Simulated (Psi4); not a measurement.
# Si2H5Cl (SMILES [SiH3][SiH2]Cl) at TPSSh/cc-pVDZ

Aim: the energy change on altering one bond length of Si2H5Cl at TPSSh/cc-pVDZ, from 2 runs. 

The results are computed with Psi4 1.11.

### 1 The system as given

Si2H5Cl: 8 atoms, total charge 0, spin state singlet. SMILES: `[SiH3][SiH2]Cl`. The coordinates come from a PBE0-D4/def2-TZVP relaxation.

Bond lengths: Si1–Si2 2.338 Å, Si2–Cl3 2.065 Å, Si1–H4 1.488 Å, Si1–H5 1.486 Å, Si1–H6 1.486 Å, Si2–H7 1.485 Å, Si2–H8 1.485 Å. Some angles: Si1–Si2–Cl3 108.7°, Si1–Si2–H7 111.9°, Si1–Si2–H8 111.8°, Cl3–Si2–H7 107.7°, Cl3–Si2–H8 107.7°, Si2–Si1–H4 109.6°, Si2–Si1–H5 109.6°, Si2–Si1–H6 109.6°, H7–Si2–H8 108.8°, H4–Si1–H5 109.3°.

### 2 Energy and gradient at TPSSh/cc-pVDZ

The input, job.dat:

```
memory 2200 mb

molecule {
  0 1
  Si
  Si 1 2.337877
  Cl 2 2.064511 1 108.68745
  H 1 1.488032 2 109.60638 3 -179.90149
  H 1 1.485871 4 109.27714 2 120.06502
  H 1 1.485873 5 109.49243 4 -119.66988
  H 2 1.484829 3 107.737 1 -121.39253
  H 2 1.484843 7 108.84859 3 116.56042
  symmetry c1
  no_reorient
  no_com
}

set basis cc-pVDZ
set reference rks
set puream true
set e_convergence 1e-09
set d_convergence 1e-08
set scf_type pk
set dft_radial_points 99
set dft_spherical_points 590

e, wfn = gradient('tpssh', return_wfn=True)
oeprop(wfn, 'MULLIKEN_CHARGES', 'MAYER_INDICES', 'DIPOLE')
print_variables()
```

Started as:

```
psi4 job.dat job.out -n 1
```

job.out:

```text
Psi4 1.11 release

gradient() will perform analytic gradient computation.

   => Loading Basis Set <=

    Name: CC-PVDZ
    Role: ORBITAL
    Keyword: BASIS

         ---------------------------------------------------------
                                   SCF
                              RKS Reference
                        1 Threads,   2098 MiB Core
         ---------------------------------------------------------

  ==> Geometry <==

    Molecular point group: c1
    Full point group: C1

    Geometry (in Angstrom), charge = 0, multiplicity = 1:

       Center              X                  Y                   Z               Mass
    ------------   -----------------  -----------------  -----------------  -----------------
         SI           0.000019845309     0.698645537447    -1.819568631986    27.976926534650
         SI           0.000019845309     0.698645537447     0.518308368014    27.976926534650
         CL           0.000019845309    -1.257025437137     1.179789061828    34.968852682000
         H            0.002429916715     2.100399509731    -2.318887393667     1.007825032230
         H           -1.215036217001     0.002851174687    -2.316883018301     1.007825032230
         H            1.211694756463    -0.002068690417    -2.318228889754     1.007825032230
         H            1.207248045482     1.363184398502     1.071214629595     1.007825032230
         H           -1.208126881059     1.362689319897     1.069839035526     1.007825032230

  Running in c1 symmetry.

  Rotational constants: A =      0.35916  B =      0.07559  C =      0.06531 [cm^-1]
  Rotational constants: A =  10767.33639  B =   2266.20750  C =   1957.86208 [MHz]
  Nuclear repulsion =  191.508280446537668

  Charge       = 0
  Multiplicity = 1
  Electrons    = 50
  Nalpha       = 25
  Nbeta        = 25

  ==> Algorithm <==

  SCF Algorithm Type is PK.
  DIIS enabled.
  MOM disabled.
  Fractional occupation disabled.
  Guess Type is SAD.
  Energy threshold   = 1.00e-09
  Density threshold  = 1.00e-08
  Integral threshold = 1.00e-12

  ==> Primary Basis <==

  Basis Set: CC-PVDZ
    Blend: CC-PVDZ
    Number of shells: 39
    Number of basis functions: 79
    Number of Cartesian functions: 82
    Spherical Harmonics?: true
    Max angular momentum: 2

  ==> DFT Potential <==

   => LibXC <=

    Version 7.1.2

   => Composite Functional: TPSSH <=

    TPSSh Hyb-GGA Exchange-Correlation Functional

    Deriv               =              1
    GGA                 =           TRUE
    Meta                =           TRUE

    Exchange Hybrid     =           TRUE
    MP2 Hybrid          =          FALSE

   => Exchange Functionals <=

    0.9000   Tao, Perdew, Staroverov & Scuseria

   => Exact (HF) Exchange <=

    0.1000               HF

   => Correlation Functionals <=

    1.0000   Tao, Perdew, Staroverov & Scuseria

   => LibXC Density Thresholds  <==

    XC_HYB_MGGA_XC_TPSSH:  1.00E-15

   => Molecular Quadrature <=

    Radial Scheme          =       TREUTLER
    Pruning Scheme         =           NONE
    Nuclear Scheme         =       TREUTLER

    Blocking Scheme        =         OCTREE
    BS radius alpha        =              1
    Pruning alpha          =              1
    Radial Points          =             99
    Spherical Points       =            590
    Total Points           =         441088
    Total Blocks           =           3165
    Max Points             =            256
    Max Functions          =             79
    Weights Tolerance      =       1.00E-15

  ==> Integral Setup <==

  Using in-core PK algorithm.
   Calculation information:
      Number of atoms:                   8
      Number of AO shells:              39
      Number of primitives:            175
      Number of atomic orbitals:        82
      Number of basis functions:        79

      Integral cutoff                 1.00e-12
      Number of threads:                 1

  Performing in-core PK
  Using 9988760 doubles for integral storage.
  We computed 293208 shell quartets total.
  Whereas there are 304590 unique shell quartets.

  ==> DiskJK: Disk-Based J/K Matrices <==

    J tasked:                  Yes
    K tasked:                  Yes
    wK tasked:                  No
    Memory [MiB]:              297
    Schwarz Cutoff:          1E-12

  Cached 50.0% of DFT collocation blocks in 1.080 [GiB].

  Minimum eigenvalue in the overlap matrix is 6.8108782446E-03.
  Reciprocal condition number of the overlap matrix is 1.6518054777E-03.
    Using symmetric orthogonalization.

  ==> Pre-Iterations <==

  SCF Guess: Superposition of Atomic Densities via on-the-fly atomic UHF (no occupation information).

   -------------------------
    Irrep   Nso     Nmo
   -------------------------
     A         79      79
   -------------------------
    Total      79      79
   -------------------------

  ==> Iterations <==

                        Total Energy        Delta E     RMS |[F,P]|

   @RKS iter SAD: -1041.94038411443580   -1.04194e+03   0.00000e+00
   @RKS iter   1: -1042.23984971945947   -2.99466e-01   3.08669e-03 DIIS/ADIIS
   @RKS iter   2: -1042.26510017171745   -2.52505e-02   2.17725e-03 DIIS/ADIIS
   @RKS iter   3: -1042.28504673445923   -1.99466e-02   3.32895e-04 DIIS/ADIIS
   @RKS iter   4: -1042.28552172336754   -4.74989e-04   9.24398e-05 DIIS
   @RKS iter   5: -1042.28555651484476   -3.47915e-05   2.07652e-05 DIIS
   @RKS iter   6: -1042.28555836314467   -1.84830e-06   5.25890e-06 DIIS
   @RKS iter   7: -1042.28555849094118   -1.27797e-07   7.90499e-07 DIIS
   @RKS iter   8: -1042.28555849419286   -3.25167e-09   1.38462e-07 DIIS
   @RKS iter   9: -1042.28555849427221   -7.93534e-11   4.80811e-08 DIIS
   @RKS iter  10: -1042.28555849427789   -5.68434e-12   4.00308e-09 DIIS
  Energy and wave function converged.

  ==> Post-Iterations <==

   Electrons on quadrature grid:
      Ntotal   =   49.9999999965 ; deviation = -3.512e-09

    Orbital Energies [Eh]
    ---------------------

    Doubly Occupied:

       1A   -101.379386     2A    -66.041936     3A    -66.007863
       4A     -9.372567     5A     -7.118725     6A     -7.111929
       7A     -7.111917     8A     -5.259888     9A     -5.230229
      10A     -3.610210    11A     -3.605939    12A     -3.605934
      13A     -3.577727    14A     -3.577404    15A     -3.577291
      16A     -0.805781    17A     -0.558162    18A     -0.498291
      19A     -0.381487    20A     -0.376803    21A     -0.349446
      22A     -0.345131    23A     -0.338167    24A     -0.301472
      25A     -0.278750

    Virtual:

      26A     -0.025146    27A      0.001797    28A      0.015956
      29A      0.046120    30A      0.054277    31A      0.068757
      32A      0.073333    33A      0.210169    34A      0.245459
      35A      0.252908    36A      0.264571    37A      0.271004
      38A      0.273557    39A      0.289322    40A      0.292727
      41A      0.337890    42A      0.417938    43A      0.425652
      44A      0.433376    45A      0.439275    46A      0.447641
      47A      0.476427    48A      0.491879    49A      0.525131
      50A      0.570969    51A      0.605701    52A      0.610509
      53A      0.658207    54A      0.703704    55A      0.736422
      56A      0.772070    57A      0.821320    58A      0.822272
      59A      0.864870    60A      0.876527    61A      0.914407
      62A      0.923932    63A      0.950741    64A      1.241294
      65A      1.247777    66A      1.331966    67A      1.388854
      68A      1.391978    69A      1.506248    70A      1.530270
      71A      1.533144    72A      1.637241    73A      1.665904
      74A      1.666255    75A      1.860335    76A      1.909108
      77A      1.948332    78A      2.013867    79A      2.060607

    Final Occupation by Irrep:
              A
    DOCC [    25 ]
    NA   [    25 ]
    NB   [    25 ]

  @RKS Final Energy: -1042.28555849427789

   => Energetics <=

    Nuclear Repulsion Energy =            191.5082804465376682
    One-Electron Energy =               -1822.4501647757467708
    Two-Electron Energy =                 653.6933974988907039
    DFT Exchange-Correlation Energy =     -65.0370716639594804
    Empirical Dispersion Energy =           0.0000000000000000
    VV10 Nonlocal Energy =                  0.0000000000000000
    Total Energy =                      -1042.2855584942778933

Computation Completed

Properties will be evaluated at   0.000000,   0.000000,   0.000000 [a0]

Properties computed using the SCF density matrix

 Multipole Moments:

 ------------------------------------------------------------------------------------
     Multipole            Electronic (a.u.)      Nuclear  (a.u.)        Total (a.u.)
 ------------------------------------------------------------------------------------

 L = 1.  Multiply by 2.5417464519 to convert [e a0] to [Debye]
 Dipole X            :          0.0020852           -0.0016957            0.0003895
 Dipole Y            :         -5.2059696            5.7064028            0.5004332
 Dipole Z            :          5.3439239           -5.6203767           -0.2764529
 Magnitude           :                                                    0.5717165

 ------------------------------------------------------------------------------------

	total time  =         50 seconds =       0.83 minutes

         ------------------------------------------------------------
                                   SCF GRAD
         ------------------------------------------------------------

  ==> Geometry <==

    Molecular point group: c1
    Full point group: C1

    Geometry (in Angstrom), charge = 0, multiplicity = 1:

       Center              X                  Y                   Z               Mass
    ------------   -----------------  -----------------  -----------------  -----------------
         SI           0.000019845309     0.698645537447    -1.819568631986    27.976926534650
         SI           0.000019845309     0.698645537447     0.518308368014    27.976926534650
         CL           0.000019845309    -1.257025437137     1.179789061828    34.968852682000
         H            0.002429916715     2.100399509731    -2.318887393667     1.007825032230
         H           -1.215036217001     0.002851174687    -2.316883018301     1.007825032230
         H            1.211694756463    -0.002068690417    -2.318228889754     1.007825032230
         H            1.207248045482     1.363184398502     1.071214629595     1.007825032230
         H           -1.208126881059     1.362689319897     1.069839035526     1.007825032230

  Nuclear repulsion =  191.508280446537668

  ==> Basis Set <==

  Basis Set: CC-PVDZ
    Blend: CC-PVDZ
    Number of shells: 39
    Number of basis functions: 79
    Number of Cartesian functions: 82
    Spherical Harmonics?: true
    Max angular momentum: 2

  ==> DirectJKGrad: Integral-Direct SCF Gradients <==

    Gradient:                    1
    J tasked:                  Yes
    K tasked:                  Yes
    wK tasked:                  No
    Integrals threads:           1
    Schwarz Cutoff:          1E-12

  ==> DFT Potential <==

   => LibXC <=

    Version 7.1.2

   => Composite Functional: TPSSH <=

    TPSSh Hyb-GGA Exchange-Correlation Functional

    Deriv               =              1
    GGA                 =           TRUE
    Meta                =           TRUE

    Exchange Hybrid     =           TRUE
    MP2 Hybrid          =          FALSE

   => Exchange Functionals <=

    0.9000   Tao, Perdew, Staroverov & Scuseria

   => Exact (HF) Exchange <=

    0.1000               HF

   => Correlation Functionals <=

    1.0000   Tao, Perdew, Staroverov & Scuseria

   => LibXC Density Thresholds  <==

    XC_HYB_MGGA_XC_TPSSH:  1.00E-15

   => Molecular Quadrature <=

    Radial Scheme          =       TREUTLER
    Pruning Scheme         =           NONE
    Nuclear Scheme         =       TREUTLER

    Blocking Scheme        =         OCTREE
    BS radius alpha        =              1
    Pruning alpha          =              1
    Radial Points          =             99
    Spherical Points       =            590
    Total Points           =         441088
    Total Blocks           =           3165
    Max Points             =            256
    Max Functions          =             79
    Weights Tolerance      =       1.00E-15

  -Total Gradient:
     Atom            X                  Y                   Z
    ------   -----------------  -----------------  -----------------
       1        0.000002859574    -0.000131397669     0.000732034196
       2        0.000004703917    -0.010816029198     0.003297356547
       3        0.000000393062     0.013393696863    -0.004895773596
       4       -0.000006268317    -0.002323682021     0.001092415155
       5        0.001985003168     0.001105665877     0.001020966480
       6       -0.001981075902     0.001103692737     0.001006918623
       7       -0.002109123175    -0.001164236153    -0.001121128484
       8        0.002103478227    -0.001166984398    -0.001132424990

	total time  =         28 seconds =       0.47 minutes

Properties will be evaluated at   0.000000,   0.000000,   0.000000 [a0]
OEProp: No title given, name of density matrix used for the following properties is 'SCF density'

 Multipole Moments:

 ------------------------------------------------------------------------------------
     Multipole            Electronic (a.u.)      Nuclear  (a.u.)        Total (a.u.)
 ------------------------------------------------------------------------------------

 L = 1.  Multiply by 2.5417464519 to convert [e a0] to [Debye]
 Dipole X            :          0.0020852           -0.0016957            0.0003895
 Dipole Y            :         -5.2059696            5.7064028            0.5004332
 Dipole Z            :          5.3439239           -5.6203767           -0.2764529
 Magnitude           :                                                    0.5717165

 ------------------------------------------------------------------------------------
  Mulliken Charges: (a.u.)
   Center  Symbol    Alpha    Beta     Spin     Total
       1    SI     6.94016  6.94016  0.00000  0.11967
       2    SI     6.86152  6.86152  0.00000  0.27696
       3    CL     8.61635  8.61635  0.00000 -0.23269
       4     H     0.51955  0.51955  0.00000 -0.03911
       5     H     0.51454  0.51454  0.00000 -0.02908
       6     H     0.51452  0.51452  0.00000 -0.02904
       7     H     0.51667  0.51667  0.00000 -0.03334
       8     H     0.51668  0.51668  0.00000 -0.03336

   Total alpha = 25.00000, Total beta = 25.00000, Total charge = -0.00000

  Mayer Bond Indices:

  Irrep: 1 Size: 8 x 8

                 1                   2                   3                   4                   5

    1     0.00000000000000     0.96466898522567     0.02547505966698     0.94106710329117     0.95018899806577
    2     0.96466898522567     0.00000000000000     1.09186980309234     0.01105208231253     0.00989917668265
    3     0.02547505966698     1.09186980309234     0.00000000000000     0.00876855764243     0.00033643774861
    4     0.94106710329117     0.01105208231253     0.00876855764243     0.00000000000000     0.00233310677083
    5     0.95018899806577     0.00989917668265     0.00033643774861     0.00233310677083     0.00000000000000
    6     0.95020933469694     0.00990254115279     0.00033857040094     0.00234011605594     0.00253475494190
    7     0.01024803427503     0.93132059224610     0.00873523996396     0.00030097671020     0.00513072503423
    8     0.01024597051818     0.93130349598510     0.00873324481102     0.00030257623972     0.00004116907115

                 6                   7                   8

    1     0.95020933469694     0.01024803427503     0.01024597051818
    2     0.00990254115279     0.93132059224610     0.93130349598510
    3     0.00033857040094     0.00873523996396     0.00873324481102
    4     0.00234011605594     0.00030097671020     0.00030257623972
    5     0.00253475494190     0.00513072503423     0.00004116907115
    6     0.00000000000000     0.00004108462655     0.00512823458322
    7     0.00004108462655     0.00000000000000     0.00260249332075
    8     0.00512823458322     0.00260249332075     0.00000000000000

  Atomic Valences:

 #  #
 Irrep: 1
      1:    3.852103485739740
      2:    3.950016676697170
      3:    1.144256913326283
      4:    0.966164519022823
      5:    0.970464368315144
      6:    0.970494636458287
      7:    0.958379146176825
      8:    0.958357184529149

  Variable Map:
  ----------------------------------------------------------------------------
  "CURRENT ENERGY"              =>   -1042.285558494278
  "CURRENT REFERENCE ENERGY"    =>   -1042.285558494278
  "DD SOLVATION ENERGY"         =>       0.000000000000
  "DFT FUNCTIONAL TOTAL ENERGY" =>   -1042.285558494278
  "DFT TOTAL ENERGY"            =>   -1042.285558494278
  "DFT VV10 ENERGY"             =>       0.000000000000
  "DFT XC ENERGY"               =>     -65.037071663959
  "GRID ELECTRONS ALPHA"        =>      24.999999998244
  "GRID ELECTRONS BETA"         =>      24.999999998244
  "GRID ELECTRONS TOTAL"        =>      49.999999996488
  "NUCLEAR REPULSION ENERGY"    =>     191.508280446538
  "ONE-ELECTRON ENERGY"         =>   -1822.450164775747
  "PCM POLARIZATION ENERGY"     =>       0.000000000000
  "PE ENERGY"                   =>       0.000000000000
  "SCF ITERATION ENERGY"        =>   -1042.285558494278
  "SCF ITERATIONS"              =>      10.000000000000
  "SCF TOTAL ENERGY"            =>   -1042.285558494278
  "TWO-ELECTRON ENERGY"         =>     653.693397498891
  "XC GRID RADIAL POINTS"       =>      99.000000000000
  "XC GRID SPHERICAL POINTS"    =>     590.000000000000
  "XC GRID TOTAL POINTS"        =>  441088.000000000000

  Array Variable Map:
  ----------------------------------------------------------------------------
  "CURRENT DIPOLE"              =>       0.000389461850 ... -0.276452871836 1 by 3
  "CURRENT GRADIENT"            =>       0.000002859574 ... -0.001132424990 8 by 3
  "DFT TOTAL GRADIENT"          =>       0.000002859574 ... -0.001132424990 8 by 3
  "DIPOLE"                      =>       0.000389461850 ... -0.276452871836 1 by 3
  "SCF DIPOLE"                  =>       0.000389461850 ... -0.276452871836 1 by 3
  "SCF TOTAL ENERGIES"          =>   -1041.940384114436 ... -1042.285558494278 1 by 11
  "SCF TOTAL GRADIENT"          =>       0.000002859574 ... -0.001132424990 8 by 3

    Psi4 run time: 0:01:17.92
```

Run time: 80 s. Hardware: 1 thread of AMD EPYC 7B13 (Zen 3), shared host; peak memory 1.5 GiB.

[end of part 1 of 2]
